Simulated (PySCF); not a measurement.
Ligand series Mo(CO)5L. Isolated molecules, 0 K electronic values unless said otherwise. One relaxed conformer stands for each flexible species; it need not be the lowest. Multiplicities are imposed; where one is given, others were not computed. Strings in code marks are SMILES.

The numbers are results of TPSSh-D3(BJ)/def2-TZVP // BP86-D3(BJ)/def2-SVP run with PySCF 2.14.0, not measurements. 

```
species                           LUMO (eV)
--------------------------------  ---------
L = CS ([Mo(CO)5(CS)])                -2.93
L = C2H4 ([Mo(CO)5(C2H4)])                …
L = O(CH3)2                           -2.61
free ligand O(CH3)2 (`COC`)               –
free ligand CNCH3 (`C[N+]#[C-]`)          –
free ligand N(CH3)3 (`CN(C)C`)            –
```

Question: What belongs in the gaps?

Answer: 
- L = C2H4 ([Mo(CO)5(C2H4)]), LUMO (eV): -2.22
